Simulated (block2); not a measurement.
# A workflow on BH (SMILES [BH])

Wanted: a single-point energy (singlet BH, IC-MRCISD(2,3)/6-31G), then a single-point energy (triplet BH, IC-MRCISD(2,3)/6-31G), then the energy (doublet BH−, IC-MRCISD(3,3)/6-31G) of BH and its partners. Input form: a Python script.

The results are computed with block2 0.5.4.

## (1) The system as given

BH: 2 atoms, total charge 0, spin state singlet. As SMILES, `[BH]`. The bond length is the measured one.

Bond lengths: B1–H2 1.232 Å.

## (2) A single-point energy at IC-MRCISD(2,3)/6-31G (run 1)

File job.py:

```python
import numpy as np
from pyscf import gto, mcscf, mp, scf
from pyblock2.icmr.icmrcisd_full import WickICMRCISD

mol = gto.M(atom="""
B      0.00000000     0.00000000     0.00000000
H      0.00000000     0.00000000     2.32889848
""", basis="6-31g", unit="bohr", spin=0, verbose=3)
print("nao                      = %d" % (mol.nao))
mf = scf.RHF(mol)
mf.conv_tol = 1e-10
mf.max_cycle = 200
mf.kernel()
if not mf.converged:
    mf = mf.newton().run(mf.mo_coeff, mf.mo_occ)
print(f"E(HF)                    = {mf.e_tot:.10f}")
occ_no, mo = mcscf.addons.make_natural_orbitals(mp.MP2(mf, frozen=1).run())
mf.mo_coeff = mo
mc = mcscf.CASSCF(mf, 3, 2)
mc.fcisolver.conv_tol = 1e-12
mc.fix_spin_(ss=0)
mc.max_cycle_macro = 50
mc.conv_tol = 1e-7
mc.canonicalization = True
mc.verbose = 4
mc.kernel(mf.mo_coeff)
print("CASSCF converged:", mc.converged)
print(f"CASSCF energy            = {mc.e_tot:.10f}")
dm1 = mc.fcisolver.make_rdm1(mc.ci, 3, mc.nelecas)
print("natural occupations      =", np.round(np.linalg.eigvalsh(dm1)[::-1], 5).tolist())
post = WickICMRCISD(mc).run()
print("dynamic correlation      = %.10f" % (post.e_tot - mc.e_tot))
print(f"total energy             = {post.e_tot:.10f}")
```

Run with:

```console
$ python job.py
```

Output:

```text
nao                      = 11
converged SCF energy = -25.1089744473843
E(HF)                    = -25.1089744474
E(RMP2) = -25.1467937580339  E_corr = -0.0378193106496005
E(SCS-RMP2) = -25.1530621636321  E_corr = -0.0440877162477828

******** <class 'pyscf.mcscf.mc1step.CASSCF'> ********
CAS (1e+1e, 3o), ncore = 2, nvir = 6
max_cycle_macro = 50
max_cycle_micro = 4
conv_tol = 1e-07
conv_tol_grad = None
orbital rotation max_stepsize = 0.02
orbital rotation threshold for CI restart = 0.01
augmented hessian ah_max_cycle = 30
augmented hessian ah_conv_tol = 1e-12
augmented hessian ah_linear dependence = 1e-14
augmented hessian ah_level shift = 1e-08
augmented hessian ah_start_tol = 2.5
augmented hessian ah_start_cycle = 3
augmented hessian ah_grad_trust_region = 3
kf_trust_region = 3
kf_interval = 4
ci_response_space = 4
ci_grad_trust_region = 3
with_dep4 0
natorb = False
canonicalization = True
sorting_mo_energy = False
ao2mo_level = 2
chkfile = tmpqfleav4n
max_memory 1800 MB (current use 292 MB)
internal_rotation = False
******** <class 'pyscf.fci.addons.SpinPenaltyFCISolver'> ********
max. cycles = 50
conv_tol = 1e-12
davidson only = True
linear dependence = 1e-12
level shift = 0.001
max iter space = 12
max_memory 1800 MB
nroots = 1
pspace_size = 400
spin = None
CASCI E = -25.1405132761411  S^2 = 0.0000000
Set conv_tol_grad to 0.000316228
macro iter   1 ( 13 JK    4 micro), CASSCF E = -25.1412380344390  dE = -7.24758298e-04  S^2 = 0.0000000
               |grad[o]|=0.0264  |grad[c]|=0.00613  |ddm|=0.0121  |maxRot[o]|=0.111
macro iter   2 ( 10 JK    3 micro), CASSCF E = -25.1413508186581  dE = -1.12784219e-04  S^2 = 0.0000000
               |grad[o]|=0.00295  |grad[c]|=0.000811  |ddm|=0.00481  |maxRot[o]|=0.0384
macro iter   3 (  8 JK    3 micro), CASSCF E = -25.1413566714209  dE = -5.85276283e-06  S^2 = 0.0000000
               |grad[o]|=0.000567  |grad[c]|=5.9e-05  |ddm|=0.00145  |maxRot[o]|=0.0104
macro iter   4 (  3 JK    1 micro), CASSCF E = -25.1413566964974  dE = -2.50765524e-08  S^2 = 0.0000000
               |grad[o]|=3.9e-05  |grad[c]|=3.9e-05  |ddm|=8.75e-05  |maxRot[o]|=0.000635
1-step CASSCF converged in   4 macro ( 34 JK  11 micro) steps
CASSCF canonicalization
Density matrix diagonal elements [1.87546304 0.06226848 0.06226848]
CASSCF energy = -25.1413566964974
CASCI E = -25.1413566964974  E(CI) = -1.39052643334599  S^2 = 0.0000000
CASSCF converged: True
CASSCF energy            = -25.1413566965
natural occupations      = [1.87546, 0.06227, 0.06227]
E(MRCI) - E(ref) = -0.03095412973373612 DC = -0.0006373574079634413
E(WickICMRCISD)   = -25.17231082623118  E_corr_ci = -0.03095412973373612
E(WickICMRCISD+Q) = -25.17294818363915  E_corr_ci = -0.03159148714169956
dynamic correlation      = -0.0309541297
total energy             = -25.1723108262
```

Run time: 36 s. Hardware: 1 thread of Arm Neoverse V1, shared host; peak memory 0.28 GiB.

## (3) The triplet: the energy at IC-MRCISD(2,3)/6-31G (run 2)

File mol.xyz:

```xyz
2
BH
B      0.000000     0.000000     0.000000
H      0.000000     0.000000     1.232400
```

File casscf_dmrg.py:

```python
import numpy as np
from pyscf import gto, mcscf, mp, scf
from pyblock2.icmr.icmrcisd_full import WickICMRCISD

mol = gto.M(atom="mol.xyz", basis="6-31g", charge=0, spin=2, verbose=4)
print("nao = %d" % (mol.nao))
mf = scf.ROHF(mol)
mf.conv_tol = 1e-10
mf.max_cycle = 200
mf.kernel()
if not mf.converged:
    mf = mf.newton().run(mf.mo_coeff, mf.mo_occ)
print(f"E(HF) = {mf.e_tot:.10f}")
# natural orbitals of MP2 give a compact matrix product state
occ_no, mo = mcscf.addons.make_natural_orbitals(mp.MP2(mf.to_uhf(), frozen=1).run())
mf.mo_coeff = mo
mc = mcscf.CASSCF(mf, 3, 2)
mc.fcisolver.conv_tol = 1e-12
mc.fix_spin_(ss=2)
mc.max_cycle_macro = 50
mc.conv_tol = 1e-7
mc.canonicalization = True
mc.verbose = 4
mc.kernel(mf.mo_coeff)
print("CASSCF converged:", mc.converged)
print("CASSCF energy = %.10f" % (mc.e_tot))
dm1 = mc.fcisolver.make_rdm1(mc.ci, 3, mc.nelecas)
print("natural occupations =", np.round(np.linalg.eigvalsh(dm1)[::-1], 5).tolist())
post = WickICMRCISD(mc).run()
print("dynamic correlation = %.10f" % (post.e_tot - mc.e_tot))
print("E(final) = %.10f" % (post.e_tot))
```

Run with:

```console
$ python casscf_dmrg.py
```

Output:

```text
[INPUT] verbose = 4
[INPUT] num. atoms = 2
[INPUT] num. electrons = 6
[INPUT] charge = 0
[INPUT] spin (= nelec alpha-beta = 2S) = 2
[INPUT] symmetry False subgroup None
[INPUT] Mole.unit = angstrom
[INPUT] Symbol           X                Y                Z      unit          X                Y                Z       unit  Magmom
[INPUT]  1 B      0.000000000000   0.000000000000   0.000000000000 AA    0.000000000000   0.000000000000   0.000000000000 Bohr   0.0
[INPUT]  2 H      0.000000000000   0.000000000000   1.232400000000 AA    0.000000000000   0.000000000000   2.328898475914 Bohr   0.0

nuclear repulsion = 2.14693772687439
number of shells = 7
number of NR pGTOs = 26
number of NR cGTOs = 11
basis = 6-31g
ecp = {}
CPU time:        34.30
nao = 11

******** <class 'pyscf.scf.rohf.ROHF'> ********
method = ROHF
initial guess = minao
damping factor = 0
level_shift factor = 0
DIIS = <class 'pyscf.scf.diis.CDIIS'>
diis_start_cycle = 1
diis_space = 8
diis_damp = 0
SCF conv_tol = 1e-10
SCF conv_tol_grad = None
SCF max_cycles = 200
direct_scf = True
direct_scf_tol = 1e-13
chkfile to save SCF result = tmpzn6e2j05
max_memory 1800 MB (current use 275 MB)
num. doubly occ = 2  num. singly occ = 2
Set gradient conv threshold to 1e-05
init E= -24.8982117105334

cycle= 1 E= -25.054942052848  delta_E= -0.157  |g|= 0.14  |ddm|= 0.955
  HOMO = -0.0979000440070776  LUMO = 0.0609731444227564  gap/eV = 4.32316
cycle= 2 E= -25.0913986630742  delta_E= -0.0365  |g|= 0.0559  |ddm|= 0.335
  HOMO = -0.061170759718896  LUMO = 0.0916372449526905  gap/eV = 4.15812
cycle= 3 E= -25.0986095063186  delta_E= -0.00721  |g|= 0.0223  |ddm|= 0.171
  HOMO = -0.0587045481127665  LUMO = 0.0926710693204553  gap/eV = 4.11914
cycle= 4 E= -25.099778783793  delta_E= -0.00117  |g|= 0.00321  |ddm|= 0.0915
  HOMO = -0.0578734567403433  LUMO = 0.0933429108937708  gap/eV = 4.11481
cycle= 5 E= -25.0997872655931  delta_E= -8.48e-06  |g|= 0.00122  |ddm|= 0.0144
  HOMO = -0.0577353875657032  LUMO = 0.0934727686669644  gap/eV = 4.11458
cycle= 6 E= -25.0997906607699  delta_E= -3.4e-06  |g|= 0.00015  |ddm|= 0.00565
  HOMO = -0.0577504930708739  LUMO = 0.0934578985289679  gap/eV = 4.11459
cycle= 7 E= -25.0997907081793  delta_E= -4.74e-08  |g|= 3.35e-05  |ddm|= 0.000527
  HOMO = -0.0577452917422672  LUMO = 0.0934583922544308  gap/eV = 4.11446
cycle= 8 E= -25.0997907105535  delta_E= -2.37e-09  |g|= 2.32e-06  |ddm|= 0.000119
  HOMO = -0.0577451561950149  LUMO = 0.0934584085852317  gap/eV = 4.11446
cycle= 9 E= -25.0997907105668  delta_E= -1.32e-11  |g|= 2.26e-07  |ddm|= 1.07e-05
  HOMO = -0.0577451075276993  LUMO = 0.0934584466808552  gap/eV = 4.11446
Extra cycle  E= -25.0997907105669  delta_E= -1.07e-13  |g|= 6.56e-08  |ddm|= 7.36e-07
converged SCF energy = -25.0997907105669
E(HF) = -25.0997907106

******** <class 'pyscf.mp.ump2.UMP2'> ********
nocc = (np.int64(3), np.int64(1)), nmo = (10, 10)
frozen orbitals 1
max_memory 1800 MB (current use 286 MB)
E(UMP2) = -25.1222898712318  E_corr = -0.0224991606649782
E(SCS-UMP2) = -25.124141868645  E_corr = -0.0243511580781643
E_corr(same-spin) = -0.00305519390747262
E_corr(oppo-spin) = -0.0194439667575056

******** <class 'pyscf.mcscf.mc1step.CASSCF'> ********
CAS (2e+0e, 3o), ncore = 2, nvir = 6
max_cycle_macro = 50
max_cycle_micro = 4
conv_tol = 1e-07
conv_tol_grad = None
orbital rotation max_stepsize = 0.02
orbital rotation threshold for CI restart = 0.01
augmented hessian ah_max_cycle = 30
augmented hessian ah_conv_tol = 1e-12
augmented hessian ah_linear dependence = 1e-14
augmented hessian ah_level shift = 1e-08
augmented hessian ah_start_tol = 2.5
augmented hessian ah_start_cycle = 3
augmented hessian ah_grad_trust_region = 3
kf_trust_region = 3
kf_interval = 4
ci_response_space = 4
ci_grad_trust_region = 3
with_dep4 0
natorb = False
canonicalization = True
sorting_mo_energy = False
ao2mo_level = 2
chkfile = tmpzn6e2j05
max_memory 1800 MB (current use 287 MB)
internal_rotation = False
******** <class 'pyscf.fci.addons.SpinPenaltyFCISolver'> ********
max. cycles = 50
conv_tol = 1e-12
davidson only = True
linear dependence = 1e-12
level shift = 0.001
max iter space = 12
max_memory 1800 MB
nroots = 1
pspace_size = 400
spin = None
CASCI E = -25.0997903519063  S^2 = 2.0000000
Set conv_tol_grad to 0.000316228
macro iter   1 (  3 JK    1 micro), CASSCF E = -25.0997907101983  dE = -3.58292020e-07  S^2 = 2.0000000
               |grad[o]|=0.000487  |grad[c]|=3.66e-05  |ddm|=7.38e-05  |maxRot[o]|=0.0189
macro iter   2 (  1 JK    1 micro), CASSCF E = -25.0997907101983  dE =  0.00000000e+00  S^2 = 2.0000000
               |grad[o]|=2.56e-05  |grad[c]|=1.81e-08  |ddm|=    0  |maxRot[o]|=    0
1-step CASSCF converged in   2 macro (  4 JK   2 micro) steps
CASSCF canonicalization
Density matrix diagonal elements [9.99996977e-01 1.00000000e+00 3.02319371e-06]
CASSCF energy = -25.0997907101983
CASCI E = -25.0997907101983  E(CI) = -1.16073685472401  S^2 = 2.0000000
CASSCF converged: True
CASSCF energy = -25.0997907102
natural occupations = [1.0, 1.0, -0.0]
HMAT basis size = 466 thrds = 1e-10
HMAT symm error =    0.0000001475
E(MRCI) - E(ref) = -0.03470584446887415 DC = -0.0009851012299530398
E(WickICMRCISD)   = -25.13449655466717  E_corr_ci = -0.03470584446887415
E(WickICMRCISD+Q) = -25.13548165589713  E_corr_ci = -0.03569094569882719
dynamic correlation = -0.0347058445
E(final) = -25.1344965547
```

It took 35 s on 1 thread of Arm Neoverse V1, shared host; peak memory 0.28 GiB.

## (4) The doublet anion: the energy at IC-MRCISD(3,3)/6-31G (run 3)

File casscf_dmrg.py:

```python
import numpy as np
from pyscf import gto, mcscf, mp, scf
from pyblock2.icmr.icmrcisd_full import WickICMRCISD

geom = """
B      0.000000     0.000000     0.000000
H      0.000000     0.000000     1.232400
"""
mol = gto.M(
    atom=geom,
    basis="6-31g",
    charge=-1,
    spin=1,
    verbose=3,
)
print("nao                     : %d" % (mol.nao))
mf = scf.ROHF(mol)
mf.conv_tol = 1e-10
mf.max_cycle = 200
mf.kernel()
if not mf.converged:
    mf = mf.newton().run(mf.mo_coeff, mf.mo_occ)
print(f"E(HF)                   : {mf.e_tot:.10f}")
# rotate to MP2 natural orbitals
occ_no, mo = mcscf.addons.make_natural_orbitals(mp.MP2(mf.to_uhf(), frozen=1).run())
mf.mo_coeff = mo
mc = mcscf.CASSCF(mf, 3, 3)
mc.fcisolver.conv_tol = 1e-12
mc.fix_spin_(ss=0.75)
mc.max_cycle_macro = 50
mc.conv_tol = 1e-7
mc.canonicalization = True
mc.verbose = 4
mc.kernel(mf.mo_coeff)
print("CASSCF converged:", mc.converged)
print(f"E(CASSCF)               : {mc.e_tot:.10f}")
dm1 = mc.fcisolver.make_rdm1(mc.ci, 3, mc.nelecas)
print("NOONs                   :", np.round(np.linalg.eigvalsh(dm1)[::-1], 5).tolist())
post = WickICMRCISD(mc).run()
print(f"dynamic correlation     : {post.e_tot - mc.e_tot:.10f}")
print("final energy            : %.10f" % (post.e_tot))
```

Run with:

```console
$ python casscf_dmrg.py
```

Output:

```text
nao                     : 11
converged SCF energy = -25.0500783536472
E(HF)                   : -25.0500783536
E(UMP2) = -25.0872970403076  E_corr = -0.0372186866604676
E(SCS-UMP2) = -25.0915102833346  E_corr = -0.0414319296874517

******** <class 'pyscf.mcscf.mc1step.CASSCF'> ********
CAS (2e+1e, 3o), ncore = 2, nvir = 6
max_cycle_macro = 50
max_cycle_micro = 4
conv_tol = 1e-07
conv_tol_grad = None
orbital rotation max_stepsize = 0.02
orbital rotation threshold for CI restart = 0.01
augmented hessian ah_max_cycle = 30
augmented hessian ah_conv_tol = 1e-12
augmented hessian ah_linear dependence = 1e-14
augmented hessian ah_level shift = 1e-08
augmented hessian ah_start_tol = 2.5
augmented hessian ah_start_cycle = 3
augmented hessian ah_grad_trust_region = 3
kf_trust_region = 3
kf_interval = 4
ci_response_space = 4
ci_grad_trust_region = 3
with_dep4 0
natorb = False
canonicalization = True
sorting_mo_energy = False
ao2mo_level = 2
chkfile = tmpyd0sej6x
max_memory 1800 MB (current use 287 MB)
internal_rotation = False
******** <class 'pyscf.fci.addons.SpinPenaltyFCISolver'> ********
max. cycles = 50
conv_tol = 1e-12
davidson only = True
linear dependence = 1e-12
level shift = 0.001
max iter space = 12
max_memory 1800 MB
nroots = 1
pspace_size = 400
spin = None
CASCI E = -25.0644499240749  S^2 = 0.7500000
Set conv_tol_grad to 0.000316228
macro iter   1 ( 16 JK    4 micro), CASSCF E = -25.0655775512918  dE = -1.12762722e-03  S^2 = 0.7500000
               |grad[o]|=0.0134  |grad[c]|=0.0118  |ddm|=0.0135  |maxRot[o]|=0.165
macro iter   2 (  9 JK    3 micro), CASSCF E = -25.0656316543148  dE = -5.41030231e-05  S^2 = 0.7500000
               |grad[o]|=0.0057  |grad[c]|=0.000601  |ddm|=0.00382  |maxRot[o]|=0.0316
macro iter   3 (  5 JK    2 micro), CASSCF E = -25.0656318291116  dE = -1.74796764e-07  S^2 = 0.7500000
               |grad[o]|=0.000182  |grad[c]|=9.44e-06  |ddm|=0.000223  |maxRot[o]|=0.00234
macro iter   4 (  1 JK    1 micro), CASSCF E = -25.0656318291116  dE =  0.00000000e+00  S^2 = 0.7500000
               |grad[o]|=2.54e-05  |grad[c]|=3e-13  |ddm|=    0  |maxRot[o]|=    0
1-step CASSCF converged in   4 macro ( 31 JK  10 micro) steps
CASSCF canonicalization
Density matrix diagonal elements [1.93056971 1.         0.06943029]
CASSCF energy = -25.0656318291116
CASCI E = -25.0656318291116  E(CI) = -1.36098888346136  S^2 = 0.7500000
CASSCF converged: True
E(CASSCF)               : -25.0656318291
NOONs                   : [1.93057, 1.0, 0.06943]
E(MRCI) - E(ref) = -0.04116694435573365 DC = -0.001188949831331589
E(WickICMRCISD)   = -25.10679877346734  E_corr_ci = -0.04116694435573365
E(WickICMRCISD+Q) = -25.10798772329867  E_corr_ci = -0.04235589418706524
dynamic correlation     : -0.0411669444
final energy            : -25.1067987735
```

Run time: 35 s. Hardware: 1 thread of Arm Neoverse V1, shared host; peak memory 0.28 GiB.

## (5) What came out

| quantity | value |
| --- | --- |
| run 1, IC-MRCISD(2,3)/6-31G: total energy | -25.17231 Eh |
| triplet: total energy | -25.13450 Eh |
| doublet anion: total energy | -25.10680 Eh |
